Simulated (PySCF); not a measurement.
Consider `C=NNC` (C2H6N2). Non-hydrogen atoms are numbered in `[CH2:1]=[N:2][NH:3][CH3:4]`.

These are calculated values, ωB97X-D3(BJ)/ma-def2-TZVP in PySCF (grid level 2) at geometries from PBE0-D3(BJ)/def2-SVP. The prefix ma- adds one diffuse s and one diffuse p function on all atoms but H. Thermal corrections: PBE0-D3(BJ)/def2-SVP frequencies, unscaled, ideal gas at 298.15 K and 1 bar, quasi-RRHO entropy.

(1) Rank these of its positions by gas-phase deprotonation enthalpy, most acidic first.
A. C1 (imine carbon)
B. C4 (methyl carbon)
C. N3 (amine nitrogen)

(2) For C1 (imine carbon), what are ΔE (electronic) and ΔG(298 K) of the loss of the proton?

Results:

(1) C (1566 kJ/mol), A (1671 kJ/mol), B (1707 kJ/mol).

(2) ΔE = 1706 and ΔG = 1639 kJ/mol, beside ΔH = 1671 kJ/mol. The product is `[CH-]=NNC`.

Note: structures of the anions come from def2-SVP, which lacks diffuse functions; one E/Z form of each vinyl-type anion was tried, and another may lie lower.

Time and hardware: the PySCF run behind this (10 atoms in its input) took 14 min of wall time on one thread of Intel Xeon at 2.5 GHz, with a peak memory of 0.6 GiB. The host was shared, so the time is rough.
